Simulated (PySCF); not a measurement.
Geometries of 2 isomers of C5H7F, from PBE0-D3(BJ)/def2-SVP geometry optimisation, gas phase in PySCF 2.14.0. One conformer each, no zero-point energy, no frequencies.

**Question.** Which is lower in electronic energy at this level?
A.
```xyz
13
angstrom
C      2.038   -0.113   -0.267
C      0.790    0.700   -0.366
C     -0.438    0.221   -0.222
C     -1.303   -0.929    0.089
C     -1.874    0.449   -0.173
F     -2.416    1.134    0.868
H      1.814   -1.168   -0.054
H      2.697    0.270    0.529
H      2.617   -0.061   -1.204
H      0.904    1.773   -0.566
H     -1.325   -1.268    1.132
H     -1.480   -1.720   -0.651
H     -2.436    0.618   -1.100
```
B.
```xyz
13
angstrom
C      2.236   -0.153   -1.145
C      0.969   -0.217   -0.708
C      0.479    0.472    0.469
C     -0.778    0.434    0.937
C     -1.967   -0.283    0.416
F     -1.063    1.135    2.043
H      2.989    0.445   -0.623
H      2.557   -0.695   -2.037
H      0.255   -0.830   -1.268
H      1.188    1.084    1.035
H     -1.728   -0.891   -0.464
H     -2.382   -0.939    1.198
H     -2.755    0.438    0.146
```

**Answer.** B. That is `C=C/C=C(\C)F`, 20.3 kcal/mol below the other.

| SMILES | atoms numbered as above | E (Eh) | relative (kcal/mol) | relative (kJ/mol) | dipole (D) |
| --- | --- | --- | --- | --- | --- |
| C=C/C=C(\C)F | [CH2:1]=[CH:2]/[CH:3]=[C:4](\[CH3:5])[F:6] | -294.00559 | 0.0 | 0.0 | 1.39 |
| C/C=C1\C[C@H]1F | [CH3:1]/[CH:2]=[C:3]1\[CH2:4][C@H:5]1[F:6] | -293.97328 | 20.3 | 84.8 | 1.89 |

As drawn, the higher has a three-membered ring, which the lower lacks.

Run times: of two timed runs behind this (PBE0-D3(BJ)/def2-SVP geometry optimisation; inputs of 13 atoms), the shorter needed 17 s of wall time and the longer 48 s, on one thread (processor not recorded).
